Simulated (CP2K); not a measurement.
# BH2 (boron dihydride) at GFN2-xTB

Aim: the vertical electron affinity of BH2 (boron dihydride) at GFN2-xTB, from 2 runs. 

The results are computed with CP2K 2026.2.

1 further run of the same task is left out (set aside as unsound or not needed).

**1. The structure to begin with**

BH2 has 3 atoms, charge 0, and is taken as a doublet. As SMILES, `[BH2]`. The coordinates come from a PBE0-D4/def2-TZVP relaxation.

Bond lengths: B1–H2 1.191 Å, B1–H3 1.191 Å. Angles: H2–B1–H3 129.4°.

**2. A single-point energy at GFN2-xTB**

molecule.xyz reads:

```xyz
3

B      0.265070    -0.167660     0.129730
H      0.292070     1.014920     0.270850
H     -0.557150    -0.847260    -0.400590
```

job.inp reads:

```
&GLOBAL
   PROJECT job
   RUN_TYPE ENERGY
   PRINT_LEVEL MEDIUM
&END
&FORCE_EVAL
   METHOD QUICKSTEP
   &DFT
      MULTIPLICITY 2
      UNRESTRICTED_KOHN_SHAM T
      &QS
         METHOD XTB
         EPS_DEFAULT 1.0E-10
         &XTB
            GFN_TYPE TBLITE
            &TBLITE
               METHOD GFN2
            &END
            CHECK_ATOMIC_CHARGES F
         &END
      &END
      &POISSON
         PERIODIC NONE
         POISSON_SOLVER ANALYTIC
      &END
      &SCF
         SCF_GUESS ATOMIC
         EPS_SCF 1.0E-06
         MAX_SCF 150
         ADDED_MOS 4
         &DIAGONALIZATION
            ALGORITHM STANDARD
         &END
         &MIXING
            METHOD DIRECT_P_MIXING
            ALPHA 0.4
         &END
         &SMEAR ON
            METHOD FERMI_DIRAC
            ELECTRONIC_TEMPERATURE [K] 300
            FIXED_MAGNETIC_MOMENT 1.0
         &END
      &END
      &PRINT
         &MOMENTS
            PERIODIC F
            REFERENCE COM
            MAX_MOMENT 1
         &END
         &MO ON
            ENERGIES T
            OCCUPATION_NUMBERS T
            NDIGITS 6
            &EACH
               QS_SCF 0
            &END
            ADD_LAST NUMERIC
         &END
         &HIRSHFELD OFF
         &END
      &END
   &END
   &SUBSYS
      &CELL
         ABC 8.8 9.9 8.7
         PERIODIC NONE
      &END
      &TOPOLOGY
         COORD_FILE_NAME molecule.xyz
         COORD_FILE_FORMAT XYZ
         &CENTER_COORDINATES
         &END
      &END
   &END
&END
```

The run is started by

```bash
$ OMP_NUM_THREADS=1 cp2k.psmp -i job.inp -o job.out
```

Log, shortened:

```text
CP2K| version string:                                       CP2K version 2026.2
[...]
 GLOBAL| Method name                                                        CP2K
[...]
 GLOBAL| Run type                                                         ENERGY
[...]
                             - Atoms:                                          3
[...]
                             - Spherical basis functions:                      6
[...]
 Number of electrons:                                                          3
[...]
  *** SCF run converged in     9 steps ***
[...]
  Fermi energy:                                                -0.30326555772566
[...]
 TB_DIPOLE| Moment [Debye]          0.37166073      -0.23507625       0.18189988
 TB_DIPOLE| Derivative [a.u.]       0.00000000       0.00000000       0.00000000
[...]
 ENERGY| Total FORCE_EVAL ( QS ) energy [hartree]             -2.140159885863351
[...]
```

It took 2.2 s on 1 thread of Intel Xeon at 2.70GHz, shared host; peak memory 0.19 GiB.

**3. The singlet anion**

molecule.xyz is that of step 2.

qs.inp reads:

```
&GLOBAL
  PROJECT_NAME qs
  RUN_TYPE ENERGY
  PRINT_LEVEL MEDIUM
&END GLOBAL

&FORCE_EVAL
  METHOD QS
  &DFT
    CHARGE -1
    &QS
      METHOD XTB
      EPS_DEFAULT 1.0E-10
      &XTB
        GFN_TYPE TBLITE
        &TBLITE
          METHOD GFN2
        &END TBLITE
        CHECK_ATOMIC_CHARGES F
      &END XTB
    &END QS
    &POISSON
      PERIODIC NONE
      POISSON_SOLVER ANALYTIC
    &END POISSON
    &SCF
      SCF_GUESS ATOMIC
      EPS_SCF 1.0E-06
      MAX_SCF 150
      ADDED_MOS 4
      &DIAGONALIZATION
        ALGORITHM STANDARD
      &END DIAGONALIZATION
      &MIXING
        METHOD DIRECT_P_MIXING
        ALPHA 0.4
      &END MIXING
      &SMEAR ON
        METHOD FERMI_DIRAC
        ELECTRONIC_TEMPERATURE [K] 300
      &END SMEAR
    &END SCF
    &PRINT
      &MOMENTS
        PERIODIC F
        REFERENCE COM
        MAX_MOMENT 1
      &END MOMENTS
      &MO ON
        ENERGIES T
        OCCUPATION_NUMBERS T
        NDIGITS 6
        &EACH
          QS_SCF 0
        &END EACH
        ADD_LAST NUMERIC
      &END MO
      &HIRSHFELD OFF
      &END HIRSHFELD
    &END PRINT
  &END DFT
  &SUBSYS
    &CELL
      ABC 8.8 9.9 8.7
      PERIODIC NONE
    &END CELL
    &TOPOLOGY
      COORD_FILE_NAME molecule.xyz
      COORD_FILE_FORMAT XYZ
      &CENTER_COORDINATES
      &END CENTER_COORDINATES
    &END TOPOLOGY
  &END SUBSYS
&END FORCE_EVAL
```

The run is started by

```bash
$ OMP_NUM_THREADS=1 cp2k.psmp -i qs.inp -o qs.out
```

Log, shortened:

```text
CP2K| version string:                                       CP2K version 2026.2
[...]
 GLOBAL| Method name                                                        CP2K
[...]
 GLOBAL| Run type                                                         ENERGY
[...]
                             - Atoms:                                          3
[...]
                             - Spherical basis functions:                      6
[...]
 Number of electrons:                                                          6
[...]
  *** SCF run converged in     8 steps ***
[...]
  Fermi energy:                                                 0.14093280792275
[...]
 TB_DIPOLE| Moment [Debye]          1.40490053      -0.88860302       0.68759274
 TB_DIPOLE| Derivative [a.u.]       0.00000000       0.00000000       0.00000000
[...]
 ENERGY| Total FORCE_EVAL ( QS ) energy [hartree]             -2.214566786370256
[...]
```

Run time: 4.2 s. Hardware: 1 thread of Intel Xeon at 2.70GHz, shared host; peak memory 0.19 GiB.

**4. What came out**

Level: GFN2-xTB.

| quantity | value |
| --- | --- |
| doublet BH2: total energy | -2.14016 Eh |
| doublet BH2: dipole moment (from atomic charges alone) | 0.48 D |
| doublet BH2: HOMO energy (highest over α and β) | -8.57 eV |
| doublet BH2: LUMO energy (lowest over α and β) | -7.84 eV |
| doublet BH2: dispersion energy | -1.15 kJ/mol |
| singlet anion: total energy | -2.21457 Eh |
| singlet anion: HOMO energy | 3.18 eV |
| singlet anion: LUMO energy | 4.49 eV |
| singlet anion: HOMO–LUMO gap | 1.32 eV |
| singlet anion: dispersion energy | -7.06 kJ/mol |
| vertical electron affinity (to the singlet anion) | 2.025 eV |

What this shows: At fixed nuclei the extra electron is bound by 2.02 eV (195 kJ/mol). A minimal valence basis can't be trusted even for the sign of an electron affinity. xTB total energies overstate such differences by several eV unless an empirical shift is taken off; none is applied here. The dipole (doublet BH2) comes from point charges on the atoms alone, without atomic dipoles, so it is partial. The HOMO (singlet anion) lies at positive energy, 3.18 eV: the electron is unbound at this level or held by a compact basis; values depend on the basis.
